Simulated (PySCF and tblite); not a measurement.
Values are calculated unless marked as measured or tabulated.
C₄H₈, numbered as in [CH2:1]=[CH:2][CH2:3][CH3:4]. Search: ETKDG and KDG, MMFF94s, GFN2-xTB, 90 starts; geometries at PBE0-D3(BJ)/def2-SVP. Weights use PBE0-D3(BJ)/def2-TZVP energies plus GFN2-xTB zero-point and thermal terms (modes under about 100 cm⁻¹ blended into free rotors). Symmetry numbers and mirror images are counted. Conformers within 4 kcal/mol (GFN2-xTB free energy) were kept, 5 at most. GIAO shieldings: PBE0/pcSseg-1. Shifts are against TMS (¹H), TMS (¹³C) at the same level. Programs: PySCF with density fitting and tblite.

Torsions listed: C1–C2–C3–C4. Of a mirror pair one member is shown.

| conformer | shape | point group | mirror pair | ΔE(DFT) | Δ(G−E) at 273.15 K | δ C4 (ppm) |
| --- | --- | --- | --- | --- | --- | --- |
| 1 | 0° | Cs | no | 0.00 | 0.00 | 10.6 |
| 2 | -120° | C1 | yes | 0.08 | -0.17 | 16.5 |

Energies in kcal/mol; the thermal term leaves out symmetry numbers and mirror images.

Problem. Work out the weights at 273.15 K and the ¹³C shift of C4 under fast exchange.

Solution. RT = 0.543 kcal/mol. Each conformer gets RT ln(σ/g), with σ the rotational symmetry number and g = 2 for a mirror pair: 1: σ = 1, g = 1, G = 0.00 + 0.00 + 0.00 = 0.00, 0.47 above the lowest, exp(−ΔG/RT) = 0.424; 2: σ = 1, g = 2, G = 0.08 − 0.17 − 0.38 = -0.47, 0.00 above the lowest, exp(−ΔG/RT) = 1.000. The sum is 1.424, so the weights are 29.8, 70.2 %. The averaged shift is 14.7 ppm. At 298.15 K it is 14.7 ppm. At 298.15 K the leading conformer alone gives 16.5 ppm and bare DFT energies give 13.4 ppm.

The calculation behind this (12 atoms in its input) took 21 s (wall time) on one thread of Arm Neoverse V1. The host was shared with other jobs.
